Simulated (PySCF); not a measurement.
# C5H5F: core binding energies at several levels of theory, part 2 of 4

PySCF 2.14.0. Atoms count from 0.

## (5) X-ray photoelectron lines: PBE0, X2C

Job settings and geometry (Å):

```
{"job": {"kind": "xps", "xc": "PBE0"}, "charge": 0, "multiplicity": 1}
C      3.023628     0.474566     0.205852
C      1.838445     0.317057     0.409383
C      0.446936     0.131880     0.653477
F      0.093785     0.247001     1.942083
C     -0.473330    -0.135407    -0.283361
C     -1.923388    -0.325557    -0.012727
H      4.073387     0.612923     0.022634
H     -0.107943    -0.214219    -1.310426
H     -2.255212    -1.326454    -0.335408
H     -2.150893    -0.212029     1.055026
H     -2.527116     0.403814    -0.577848
```

Method: delta-SCF UKS PBE0, pcX-2 on the ionised atom, pcseg-1 elsewhere, spin-free X2C.

What it wrote:

```text
ground state, core basis on atom 0 (C), 140 functions
  cycle   1  E = -293.02137643  |g| = 4.91e-01
  cycle   2  E = -292.99541911  |g| = 6.21e-01
  cycle   3  E = -293.06777457  |g| = 1.27e-01
  cycle   4  E = -293.07101630  |g| = 6.07e-02
  cycle   5  E = -293.07185909  |g| = 1.58e-02
  cycle   6  E = -293.07191701  |g| = 4.11e-03
  cycle   7  E = -293.07192084  |g| = 1.87e-03
  cycle   8  E = -293.07192143  |g| = 3.11e-04
  E(ground) = -293.07219467 Eh
hole in C 1s of atom 0
  cycle   1  E = -281.83261930  |g| = 1.51e+00
  cycle   2  E = -280.84501084  |g| = 1.90e+00
  cycle   3  E = -282.25195714  |g| = 5.39e-01
  cycle   4  E = -282.37131915  |g| = 2.60e-01
  cycle   5  E = -282.40582404  |g| = 7.68e-02
  cycle   6  E = -282.40821558  |g| = 2.65e-02
  cycle   7  E = -282.40856866  |g| = 7.51e-03
  cycle   8  E = -282.40866411  |g| = 6.14e-03
  cycle   9  E = -282.40872029  |g| = 3.50e-03
  cycle  10  E = -282.40876759  |g| = 2.73e-03
  cycle  11  E = -282.40877726  |g| = 5.80e-04
  cycle  12  E = -282.40877798  |g| = 2.53e-04
  E(ion) = -282.40908801 Eh   <S^2> = 0.8053   hole on atom = 1.000   binding energy = 290.158 eV
ground state, core basis on atom 1 (C), 140 functions
  cycle   1  E = -293.07376667  |g| = 6.28e-02
  cycle   2  E = -293.07316830  |g| = 5.49e-02
  cycle   3  E = -293.07340997  |g| = 4.50e-02
  cycle   4  E = -293.07392023  |g| = 1.91e-03
  cycle   5  E = -293.07392057  |g| = 3.75e-04
  E(ground) = -293.07406265 Eh
hole in C 1s of atom 1
  cycle   1  E = -281.83167717  |g| = 1.52e+00
  cycle   2  E = -281.10791924  |g| = 1.84e+00
  cycle   3  E = -282.25141982  |g| = 5.83e-01
  cycle   4  E = -282.35627868  |g| = 2.55e-01
  cycle   5  E = -282.38571873  |g| = 9.30e-02
  cycle   6  E = -282.39047702  |g| = 2.88e-02
  cycle   7  E = -282.39096303  |g| = 1.13e-02
  cycle   8  E = -282.39111246  |g| = 5.46e-03
  cycle   9  E = -282.39123243  |g| = 4.05e-03
  cycle  10  E = -282.39129934  |g| = 2.70e-03
  cycle  11  E = -282.39132385  |g| = 8.84e-04
  cycle  12  E = -282.39132722  |g| = 5.04e-04
  cycle  13  E = -282.39133001  |g| = 3.78e-04
  E(ion) = -282.39150145 Eh   <S^2> = 0.8099   hole on atom = 1.000   binding energy = 290.687 eV
ground state, core basis on atom 2 (C), 140 functions
  cycle   1  E = -293.07547706  |g| = 6.33e-02
  cycle   2  E = -293.07539894  |g| = 3.41e-02
  cycle   3  E = -293.07551980  |g| = 2.40e-02
  cycle   4  E = -293.07563248  |g| = 4.99e-03
  cycle   5  E = -293.07563748  |g| = 8.96e-04
  cycle   6  E = -293.07563714  |g| = 2.12e-04
  E(ground) = -293.07594279 Eh
hole in C 1s of atom 2
  cycle   1  E = -281.75004162  |g| = 1.52e+00
  cycle   2  E = -280.79384530  |g| = 2.02e+00
  cycle   3  E = -282.18270536  |g| = 5.20e-01
  cycle   4  E = -282.23063195  |g| = 3.96e-01
  cycle   5  E = -282.31003406  |g| = 8.03e-02
  cycle   6  E = -282.31295684  |g| = 1.87e-02
  cycle   7  E = -282.31316456  |g| = 7.97e-03
  cycle   8  E = -282.31322425  |g| = 3.93e-03
  cycle   9  E = -282.31326801  |g| = 2.44e-03
  cycle  10  E = -282.31329152  |g| = 1.69e-03
  cycle  11  E = -282.31330112  |g| = 6.82e-04
  cycle  12  E = -282.31330226  |g| = 3.28e-04
  E(ion) = -282.31358773 Eh   <S^2> = 0.7889   hole on atom = 1.000   binding energy = 292.859 eV
ground state, core basis on atom 3 (F), 140 functions
  cycle   1  E = -293.11903226  |g| = 1.11e-01
  cycle   2  E = -293.11878981  |g| = 5.67e-02
  cycle   3  E = -293.11888505  |g| = 5.10e-02
  cycle   4  E = -293.11925201  |g| = 6.77e-03
  cycle   5  E = -293.11926321  |g| = 1.13e-03
  cycle   6  E = -293.11926371  |g| = 4.10e-04
  E(ground) = -293.11967973 Eh
hole in F 1s of atom 3
  cycle   1  E = -266.77594791  |g| = 2.60e+00
  cycle   2  E = -266.59825107  |g| = 2.16e+00
  cycle   3  E = -267.50574630  |g| = 6.13e-01
  cycle   4  E = -267.54552908  |g| = 5.26e-01
  cycle   5  E = -267.68160580  |g| = 1.04e-01
  cycle   6  E = -267.68639953  |g| = 3.76e-02
  cycle   7  E = -267.68701854  |g| = 1.34e-02
  cycle   8  E = -267.68712780  |g| = 1.63e-03
  cycle   9  E = -267.68712888  |g| = 5.46e-04
  cycle  10  E = -267.68712915  |g| = 1.58e-04
  E(ion) = -267.68747449 Eh   <S^2> = 0.7557   hole on atom = 1.000   binding energy = 692.046 eV
ground state, core basis on atom 4 (C), 140 functions
  cycle   1  E = -293.06937642  |g| = 8.72e-02
  cycle   2  E = -293.06829254  |g| = 1.02e-01
  cycle   3  E = -293.07000077  |g| = 2.12e-02
  cycle   4  E = -293.07006022  |g| = 1.20e-02
  cycle   5  E = -293.07009837  |g| = 1.58e-03
  cycle   6  E = -293.07009869  |g| = 4.13e-04
  E(ground) = -293.07056066 Eh
hole in C 1s of atom 4
  cycle   1  E = -281.82691002  |g| = 1.52e+00
  cycle   2  E = -281.04991632  |g| = 1.86e+00
  cycle   3  E = -282.29183837  |g| = 4.67e-01
  cycle   4  E = -282.32526616  |g| = 3.85e-01
  cycle   5  E = -282.39949626  |g| = 1.10e-01
  cycle   6  E = -282.40529518  |g| = 2.39e-02
  cycle   7  E = -282.40552045  |g| = 9.45e-03
  cycle   8  E = -282.40558040  |g| = 3.61e-03
  cycle   9  E = -282.40560765  |g| = 2.05e-03
  cycle  10  E = -282.40562297  |g| = 1.20e-03
  cycle  11  E = -282.40562699  |g| = 4.27e-04
  E(ion) = -282.40608181 Eh   <S^2> = 0.7838   hole on atom = 1.000   binding energy = 290.195 eV
ground state, core basis on atom 5 (C), 140 functions
  cycle   1  E = -293.06758668  |g| = 5.89e-02
  cycle   2  E = -293.06755626  |g| = 1.91e-02
  cycle   3  E = -293.06752879  |g| = 2.13e-02
  cycle   4  E = -293.06764169  |g| = 4.18e-03
  cycle   5  E = -293.06764632  |g| = 2.82e-04
  E(ground) = -293.06784616 Eh
hole in C 1s of atom 5
  cycle   1  E = -281.83758667  |g| = 1.51e+00
  cycle   2  E = -281.49143588  |g| = 1.56e+00
  cycle   3  E = -282.34212729  |g| = 3.05e-01
  cycle   4  E = -282.36126872  |g| = 2.21e-01
  cycle   5  E = -282.38681882  |g| = 4.43e-02
  cycle   6  E = -282.38742978  |g| = 2.79e-02
  cycle   7  E = -282.38781972  |g| = 4.45e-03
  cycle   8  E = -282.38783067  |g| = 2.24e-03
  cycle   9  E = -282.38783462  |g| = 1.10e-03
  cycle  10  E = -282.38783536  |g| = 3.42e-04
  E(ion) = -282.38802830 Eh   <S^2> = 0.7624   hole on atom = 1.000   binding energy = 290.613 eV
```

Wall time 72 s (1 thread of Arm Neoverse N1, shared host); peak memory 0.54 GiB.

Binding energies by hole, beside the orbital energy of the ground state; the difference holds orbital relaxation and, for a density functional, its self-interaction error:

| hole | stands for | environment | ΔSCF (eV) | −ε (eV) | ⟨S²⟩ |
| --- | --- | --- | --- | --- | --- |
| C1s on C0 | C0 | terminal alkyne carbon | 290.16 | 278.8 | 0.805 |
| C1s on C1 | C1 | alkyne carbon | 290.69 | 278.9 | 0.810 |
| C1s on C2 | C2 | fully substituted alkene carbon | 292.86 | 281.2 | 0.789 |
| F1s on F3 | F3 | vinylic fluorine | 692.05 | 675.1 | 0.756 |
| C1s on C4 | C4 | alkene CH | 290.20 | 279.0 | 0.784 |
| C1s on C5 | C5 | allylic methyl carbon | 290.61 | 278.6 | 0.762 |

## (6) Core holes by ΔSCF: PBE, X2C

Same as in step 5 but for these lines:

```diff
@@ -1,2 +1,2 @@
-{"job": {"kind": "xps", "xc": "PBE0"}, "charge": 0, "multiplicity": 1}
+{"job": {"kind": "xps", "xc": "PBE"}, "charge": 0, "multiplicity": 1}
 C      3.023628     0.474566     0.205852
```

Method: delta-SCF UKS PBE, pcX-2 on the ionised atom, pcseg-1 elsewhere, spin-free X2C.

What it wrote:

```text
ground state, core basis on atom 0 (C), 140 functions
  cycle   1  E = -292.98481647  |g| = 5.81e-01
  cycle   2  E = -292.87804775  |g| = 8.99e-01
  cycle   3  E = -293.04627909  |g| = 2.49e-01
  cycle   4  E = -293.06143223  |g| = 8.95e-02
  cycle   5  E = -293.06299241  |g| = 3.89e-02
  cycle   6  E = -293.06332437  |g| = 1.65e-02
  cycle   7  E = -293.06339707  |g| = 4.25e-03
  cycle   8  E = -293.06340051  |g| = 1.23e-03
  cycle   9  E = -293.06340077  |g| = 1.62e-04
  E(ground) = -293.06381278 Eh
hole in C 1s of atom 0
  cycle   1  E = -281.84080438  |g| = 1.52e+00
  cycle   2  E = -277.52587465  |g| = 2.72e+00
  cycle   3  E = -281.79627186  |g| = 9.78e-01
  cycle   4  E = -282.15360836  |g| = 7.39e-01
  cycle   5  E = -282.36614870  |g| = 3.24e-01
  cycle   6  E = -282.41377575  |g| = 7.85e-02
  cycle   7  E = -282.41733842  |g| = 2.45e-02
  cycle   8  E = -282.41746916  |g| = 2.09e-02
  cycle   9  E = -282.41769624  |g| = 3.56e-03
  cycle  10  E = -282.41770169  |g| = 2.10e-03
  cycle  11  E = -282.41770473  |g| = 6.21e-04
  cycle  12  E = -282.41770605  |g| = 3.44e-04
  E(ion) = -282.41815982 Eh   <S^2> = 0.7821   hole on atom = 1.000   binding energy = 289.683 eV
ground state, core basis on atom 1 (C), 140 functions
  cycle   1  E = -293.06486562  |g| = 7.82e-02
  cycle   2  E = -293.06264722  |g| = 9.80e-02
  cycle   3  E = -293.06327905  |g| = 8.35e-02
  cycle   4  E = -293.06505142  |g| = 1.21e-02
  cycle   5  E = -293.06509525  |g| = 3.35e-03
  cycle   6  E = -293.06509881  |g| = 6.20e-04
  cycle   7  E = -293.06509762  |g| = 2.47e-04
  E(ground) = -293.06532491 Eh
hole in C 1s of atom 1
  cycle   1  E = -281.83930999  |g| = 1.53e+00
  cycle   2  E = -279.55138777  |g| = 2.57e+00
  cycle   3  E = -282.09791055  |g| = 6.69e-01
  cycle   4  E = -281.84092303  |g| = 9.58e-01
  cycle   5  E = -282.35525913  |g| = 2.99e-01
  cycle   6  E = -282.38736817  |g| = 1.63e-01
  cycle   7  E = -282.39975543  |g| = 4.32e-02
  cycle   8  E = -282.40077879  |g| = 1.33e-02
  cycle   9  E = -282.40085534  |g| = 7.17e-03
  cycle  10  E = -282.40088664  |g| = 2.20e-03
  cycle  11  E = -282.40089541  |g| = 1.04e-03
  cycle  12  E = -282.40089787  |g| = 8.55e-04
  cycle  13  E = -282.40089749  |g| = 1.85e-04
  E(ion) = -282.40116553 Eh   <S^2> = 0.7788   hole on atom = 1.000   binding energy = 290.187 eV
ground state, core basis on atom 2 (C), 140 functions
  cycle   1  E = -293.06617539  |g| = 7.80e-02
  cycle   2  E = -293.06559343  |g| = 5.99e-02
  cycle   3  E = -293.06571200  |g| = 5.25e-02
  cycle   4  E = -293.06627426  |g| = 1.98e-02
  cycle   5  E = -293.06638133  |g| = 2.63e-03
  cycle   6  E = -293.06638411  |g| = 7.51e-04
  cycle   7  E = -293.06638233  |g| = 4.29e-04
  E(ground) = -293.06681102 Eh
hole in C 1s of atom 2
  cycle   1  E = -281.76016926  |g| = 1.53e+00
  cycle   2  E = -279.36263467  |g| = 2.69e+00
  cycle   3  E = -282.00530866  |g| = 7.85e-01
  cycle   4  E = -282.04194363  |g| = 7.07e-01
  cycle   5  E = -282.28835671  |g| = 2.55e-01
  cycle   6  E = -282.31630931  |g| = 1.35e-01
  cycle   7  E = -282.32286698  |g| = 3.45e-02
  cycle   8  E = -282.32339670  |g| = 1.57e-02
  cycle   9  E = -282.32351213  |g| = 4.68e-03
  cycle  10  E = -282.32352480  |g| = 1.25e-03
  cycle  11  E = -282.32352581  |g| = 6.06e-04
  cycle  12  E = -282.32352683  |g| = 3.54e-04
  E(ion) = -282.32391717 Eh   <S^2> = 0.7717   hole on atom = 1.000   binding energy = 292.329 eV
ground state, core basis on atom 3 (F), 140 functions
  cycle   1  E = -293.10966769  |g| = 1.40e-01
  cycle   2  E = -293.10855529  |g| = 9.85e-02
  cycle   3  E = -293.10858084  |g| = 9.76e-02
  cycle   4  E = -293.10993655  |g| = 1.59e-02
  cycle   5  E = -293.11000936  |g| = 2.00e-03
  cycle   6  E = -293.11001001  |g| = 1.58e-03
  cycle   7  E = -293.11001154  |g| = 3.21e-04
  E(ground) = -293.11059222 Eh
hole in F 1s of atom 3
  cycle   1  E = -266.77271594  |g| = 2.62e+00
  cycle   2  E = -265.57321218  |g| = 2.73e+00
  cycle   3  E = -266.96758336  |g| = 1.14e+00
  cycle   4  E = -267.29267600  |g| = 8.48e-01
  cycle   5  E = -267.61759392  |g| = 3.64e-01
  cycle   6  E = -267.67854935  |g| = 1.31e-01
  cycle   7  E = -267.68319762  |g| = 8.78e-02
  cycle   8  E = -267.68816738  |g| = 7.76e-03
  cycle   9  E = -267.68819201  |g| = 2.80e-03
  cycle  10  E = -267.68819666  |g| = 7.77e-04
  cycle  11  E = -267.68819683  |g| = 2.65e-04
  E(ion) = -267.68867745 Eh   <S^2> = 0.7546   hole on atom = 1.000   binding energy = 691.766 eV
ground state, core basis on atom 4 (C), 140 functions
  cycle   1  E = -293.06054359  |g| = 9.33e-02
  cycle   2  E = -293.05743347  |g| = 1.37e-01
  cycle   3  E = -293.06044720  |g| = 5.29e-02
  cycle   4  E = -293.06078547  |g| = 3.84e-02
  cycle   5  E = -293.06117408  |g| = 6.97e-03
  cycle   6  E = -293.06118791  |g| = 9.67e-04
  cycle   7  E = -293.06118722  |g| = 1.89e-04
  E(ground) = -293.06181013 Eh
hole in C 1s of atom 4
  cycle   1  E = -281.83530908  |g| = 1.53e+00
  cycle   2  E = -280.19589749  |g| = 2.32e+00
  cycle   3  E = -282.13976194  |g| = 7.09e-01
  cycle   4  E = -282.12348978  |g| = 7.00e-01
  cycle   5  E = -282.38412564  |g| = 2.41e-01
  cycle   6  E = -282.41181057  |g| = 7.45e-02
  cycle   7  E = -282.41335414  |g| = 3.42e-02
  cycle   8  E = -282.41387817  |g| = 6.67e-03
  cycle   9  E = -282.41390085  |g| = 2.34e-03
  cycle  10  E = -282.41390351  |g| = 8.51e-04
  cycle  11  E = -282.41390455  |g| = 4.02e-04
  E(ion) = -282.41450773 Eh   <S^2> = 0.7710   hole on atom = 1.000   binding energy = 289.728 eV
ground state, core basis on atom 5 (C), 140 functions
  cycle   1  E = -293.05938959  |g| = 7.28e-02
  cycle   2  E = -293.05927282  |g| = 2.68e-02
  cycle   3  E = -293.05896557  |g| = 4.23e-02
  cycle   4  E = -293.05940706  |g| = 1.25e-02
  cycle   5  E = -293.05944990  |g| = 1.04e-03
  cycle   6  E = -293.05944933  |g| = 6.96e-04
  cycle   7  E = -293.05944942  |g| = 2.15e-04
  E(ground) = -293.05973658 Eh
hole in C 1s of atom 5
  cycle   1  E = -281.84241847  |g| = 1.52e+00
  cycle   2  E = -280.45077140  |g| = 2.21e+00
  cycle   3  E = -282.12775388  |g| = 6.47e-01
  cycle   4  E = -282.11015461  |g| = 6.82e-01
  cycle   5  E = -282.36839171  |g| = 2.23e-01
  cycle   6  E = -282.38130004  |g| = 1.61e-01
  cycle   7  E = -282.39427242  |g| = 3.11e-02
  cycle   8  E = -282.39466478  |g| = 1.24e-02
  cycle   9  E = -282.39471823  |g| = 2.67e-03
  cycle  10  E = -282.39472094  |g| = 6.89e-04
  cycle  11  E = -282.39472125  |g| = 3.55e-04
  E(ion) = -282.39499703 Eh   <S^2> = 0.7601   hole on atom = 1.000   binding energy = 290.202 eV
```

Run time: 39 s. Hardware: 1 thread of Arm Neoverse N1, shared host; peak memory 0.54 GiB.

Binding energies by hole, beside the orbital energy of the ground state; the difference holds orbital relaxation and, for a density functional, its self-interaction error:

| hole | stands for | environment | ΔSCF (eV) | −ε (eV) | ⟨S²⟩ |
| --- | --- | --- | --- | --- | --- |
| C1s on C0 | C0 | terminal alkyne carbon | 289.68 | 269.5 | 0.782 |
| C1s on C1 | C1 | alkyne carbon | 290.19 | 269.6 | 0.779 |
| C1s on C2 | C2 | fully substituted alkene carbon | 292.33 | 271.8 | 0.772 |
| F1s on F3 | F3 | vinylic fluorine | 691.77 | 661.0 | 0.755 |
| C1s on C4 | C4 | alkene CH | 289.73 | 269.6 | 0.771 |
| C1s on C5 | C5 | allylic methyl carbon | 290.20 | 269.3 | 0.760 |

(Part 2 of 4 ends here.)
